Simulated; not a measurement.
Input file:

```yaml
crystal:
  periodic: [false, false, false]
  atoms:
    - {symbol: Al, position_ang: [0.000000, 0.000000, 1.332225]}
    - {symbol: Mg, position_ang: [0.000000, 0.000000, -1.408737]}
    - {symbol: H, position_ang: [0.000000, 1.336907, 2.215014]}
    - {symbol: H, position_ang: [0.000000, -1.336907, 2.215014]}
    - {symbol: H, position_ang: [0.000000, 0.000000, -6.122737]}
basis:
  gaussian: {orbitals: 6-31G}
correlation: {active_space: {ras: {orbitals: [4, 0, 18], electrons: 9, max_holes: 2, max_particles: 2}, fixed_orbitals: true}}
```

```sh
$ dft run in.yaml --threads 1 --pin off --events-out ev --progress --plain --max-ram 2393MiB
```

(1) What does the program do with this input?

Results:

(1) Stopped by an error. The input was made wrong on purpose (electron count of the space is wrong), so the run isn't a sound calculation of what was asked.
```
366 factors; integrals over basis functions are off by at most 4.3e-4 eV
mean field evaluation 1: about -12051.3884 eV, gradient 1.4e1 eV
mean field evaluation 2: about -12051.3925 eV, gradient 1.4e1 eV
mean field evaluation 4: about -12053.0596 eV, gradient 9.3e0 eV
mean field evaluation 8: about -12054.4683 eV, gradient 9.6e-2 eV
mean field evaluation 16: about -12043.9352 eV, gradient 1.1e1 eV
mean field evaluation 32: about -12052.5941 eV, gradient 1.1e1 eV
mean field -12054.46642873 eV, -442.9934704451 hartree, gradient 1.7e-6 eV, S^2 0.000000; 3 other end points of the search recorded, 0 dependent functions left out
reference -12054.46642873 eV, -442.9934704451 hartree; 14, 14 occupied and 18, 18 virtual orbitals, 366 factors
Error: 9 electrons in 22 orbitals form no window around the highest filled level of the reference
```

Cost: the run behind this (5 atoms in its input) lasted 0.24 s of wall time on one thread of Intel Xeon Platinum 8581C. The host was shared, and the program was a development build.
